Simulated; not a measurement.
# CH₂Si (triplet): inputs that go wrong at distance Si1–H3 = 4.130 Å

2 inputs are run for CH₂Si (triplet) as typed; the log has to tell whether the result can be used and what must change.

Method: the settings change from run to run; program: unnamed code, Gaussian basis.

## (1) The geometry

The geometry derives from a PBE0/def2-TZVP stationary point (not a proven minimum). One bond is set to the value named and the two fragments are kept rigid.

4 atoms, charge 0, spin multiplicity 3.

Atoms are counted from 1 here; the program's logs count them from 0.

Bond lengths: Si1–C2 1.820 Å, Si1–H4 1.492 Å. Angles: C2–Si1–H4 125.7°.

## (2) Attempt 1

The input, in.yaml:

```yaml
crystal:
  periodic: [false, false, false]
  atoms:
    - {symbol: Si, position_ang: [0.000000, -0.051294, 0.440702]}
    - {symbol: C, position_ang: [0.000000, -0.051294, -1.379554]}
    - {symbol: H, position_ang: [0.000000, 3.304296, 2.848380]}
    - {symbol: H, position_ang: [0.000000, -1.263783, 1.310678]}
basis:
  gaussian: {orbitals: STO-3G}
correlation: {active_space: {window: {electrons: 4, orbitals: 4}}}
accuracy: high
magnetization: {spin_polarized: true, initial_magnetization: 2}
```

Started as:

```sh
dft run in.yaml --threads 1 --pin off --events-out ev --progress --plain --max-ram 2393MiB
```

Log:

```text
Error: invalid value for `correlation.active_space`: it starts from restricted Hartree–Fock orbitals; set hamiltonian.xc: hf without magnetization.spin_polarized
```

Run time: 0.03 s. Hardware: 1 thread of Arm Neoverse N1, shared host.

What is wrong: The run was refused. An active space is asked on unrestricted orbitals. To mend it, drop spin_polarized: true.

## (3) Attempt 2

The input, in.yaml:

```yaml
crystal:
  periodic: [false, false, false]
  atoms:
    - {symbol: Si, position_ang: [0.000000, -0.051294, 0.440702]}
    - {symbol: C, position_ang: [0.000000, -0.051294, -1.379554]}
    - {symbol: H, position_ang: [0.000000, 3.304296, 2.848380]}
    - {symbol: H, position_ang: [0.000000, -1.263783, 1.310678]}
basis:
  gaussian: {orbitals: "6-31++G**"}
correlation: {method: fic_mrcisd_q, electrons: outside_noble_gas, active_space: {window: {electrons: 4, orbitals: 4}}}
accuracy: high
scf: {lower_state_search: full}
magnetization: {spin_polarized: true, initial_magnetization: 2}
```

The command is unchanged.

Log:

```text
Error: invalid value for `correlation.active_space`: it starts from restricted Hartree–Fock orbitals; set hamiltonian.xc: hf without magnetization.spin_polarized
```

It took 0.03 s on 1 thread of Arm Neoverse N1, shared host.

Diagnosis: The run was refused. An active space is asked on unrestricted orbitals. To mend it, drop spin_polarized: true.

## (4) How the runs ended

```tsv
attempt	level	ended	cause	time
1	CASSCF(4,4)/STO-3G	refused	an active space is asked on unrestricted orbitals	0.03 s
2	MRCISD+Q(4,4)/6-31++G**	refused	an active space is asked on unrestricted orbitals	0.03 s
```

2 refused.
